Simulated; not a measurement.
A made-up structure of C2H2NS (charge +1), singlet:

N1  (0.316, -0.207, 0.083)
C2  (-0.731, 0.491, -0.159)
C3  (1.287, -0.581, 1.081)
S4  (1.444, -1.266, -0.516)
H5  (-1.155, 1.083, 0.612)
H6  (-1.199, 0.505, -1.110)
(Å)

It is relaxed with PBE-D4/def2-SVP and then PBE0-D4/def2-TZVP. Atoms count as bonded within 1.22 times the sum of their covalent radii (H–H: 0.88 Å). The end point is not checked to be a true minimum.

Question: Does its bonding change? (A judgement: the text doesn't fix the answer.)

Answer: Computed: No: no bond forms or breaks.

Where it ends: The first stage lowers the energy by 0.18 eV in 6 steps. It ends as C₂H₂NS ([CH2][N]1[C][S]1), total charge +1:
```
6
angstrom
N 0.3023 -0.2007 0.0727
C -0.7358 0.4956 -0.1576
C 1.2462 -0.5618 1.0493
S 1.4743 -1.2827 -0.5004
H -1.1307 1.0845 0.6677
H -1.1943 0.4902 -1.1411
```

Labels in which every atom is bracketed show which atoms are joined, not bond orders.

For scale, one of the runs: PBE0-D4/def2-TZVP relaxation, 142 basis functions, launched by `dft run in.yaml --threads 2 --pin off --events-out ev --progress --plain --max-ram 4352MiB`. The run took about 25 s on 2 CPU threads of an Arm Neoverse V1 (shared host).
